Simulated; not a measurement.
Stretching the O1–H2 bond in OH (multiplicity 2 held). Energies count from the point at 0.977 Å.


R- and RO- levels are restricted; in cc, def2 and unpolarised 6-31G sets they are followed outwards from rest. Active spaces are followed from rest. Levels need not reach the same state.

Frozen-core correlation.

Programs: an electronic-structure code.

Problem. What is the computed energy at R = 3.907 Å (FIC-MRCISD+Q on CASSCF(7,5)/cc-pVTZ)?

Solution. 4.44 eV

Problem. What energy at R = 3.907 Å does SC-NEVPT2 on CASSCF(7,5)/cc-pVTZ give?

Solution. 4.48 eV

Problem. What energy at R = 3.907 Å does RO-wB97X-V/cc-pVTZ give?

Solution. 8.91 eV

Doubts at one or more of the structures used: a restricted determinant that unrestricted orbitals would lower (RO-wB97X-V/cc-pVTZ).
